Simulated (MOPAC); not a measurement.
MOPAC input (PM3):

```
PM3 FORCE THERMO(298,298) PRECISE LET CHARGE=-1 GEO-OK AUX(PRECISION=9) THREADS=1
CN

C     0.00000000 1    0.00000000 1   -0.63118412 1
N     0.00000000 1    0.00000000 1    0.54116405 1
```

From the last part of the output:

```
     N    2  20.426976  20.427021

          HEAT OF FORMATION =      27.692858 KCALS/MOLE

          ZERO POINT ENERGY       3.310 KCAL/MOL

           NORMAL COORDINATE ANALYSIS (Total motion = 1 Angstrom)

   Root No.       1

                 1 Sig

                2315.5

           1    0.5384
           2   -0.0000
           3   -0.0000
           4   -0.4616
           5    0.0000
           6    0.0000

           MASS-WEIGHTED COORDINATE ANALYSIS (NORMAL COORDINATES)

   Root No.       1

                 1 Sig

                2315.5

           1    0.7337
           2   -0.0000
           3   -0.0000
           4   -0.6794
           5    0.0000
           6    0.0000

          DESCRIPTION OF VIBRATIONS

 VIBRATION          1    1Sig        ATOM PAIR     ENERGY CONTRIBUTION    RADIAL
 FREQUENCY          2315.55         C 1 -- N 2        +100.0% (100.0%)    100.0%
 TRANSITION DIPOLE   2.6401
 TRAVEL (Ang.)       0.0671
 REDUCED MASS        6.4662
 EFFECTIVE MASS     12.9133
 FORCE CONSTANT     20.4270

      SYMMETRY NUMBER FOR POINT-GROUP C*v =  1

          SYSTEM IS A GROUND STATE

 CN

          MOLECULE IS LINEAR

          THERE ARE  1 GENUINE VIBRATIONS IN THIS SYSTEM
          THIS THERMODYNAMICS CALCULATION IS LIMITED TO
          MOLECULES WHICH HAVE NO INTERNAL ROTATIONS

                    CALCULATED THERMODYNAMIC PROPERTIES
                                          *
   TEMP. (K)   PARTITION FUNCTION   H.O.F.    ENTHALPY  HEAT CAPACITY ENTROPY
                                   KCAL/MOL   CAL/MOLE    CAL/K/MOL  CAL/K/MOL

 298.00  VIB.     0.1000D+01                     0.0924     0.0035     0.0003
         ROT.     0.1092D+03                   592.1869     1.9872    11.3133
         INT.     0.1092D+03                   592.2793     1.9907    11.3137
         TRA.     0.1283D+27                  1480.4672     4.9680    35.7024
         TOT.                       27.693    2072.7464     6.9587    47.0161

   *: NOTE: HEATS OF FORMATION ARE RELATIVE TO THE
            ELEMENTS IN THEIR STANDARD STATE AT 298K
              (=  Standard Enthalpy of Formation).

            Hvib:  Zero-point energy is not included.
                   frequencies of less than zero cm-1 are not included.
            Hrot = (3/2)RT
            Htra = (3/2)RT + pV = (5/2)RT

            Heat capacity is Cp, not Cv

          For more information, see: HTTP://OpenMOPAC.net/Manual/thermochemistry.html

           FORCE CONSTANT IN CARTESIAN COORDINATES (Millidynes/A)

    ATOM   CHEMICAL       X               Y               Z
   NUMBER   SYMBOL  FORCE CONSTANT  FORCE CONSTANT  FORCE CONSTANT

      1       C       20.426976        0.003653        0.003653
      2       N       20.426976        0.003653        0.003653

 **********************
 *                    *
 * JOB ENDED NORMALLY *
 *                    *
 **********************

 == MOPAC DONE ==
```

The dipole moment of an ion depends on the origin.
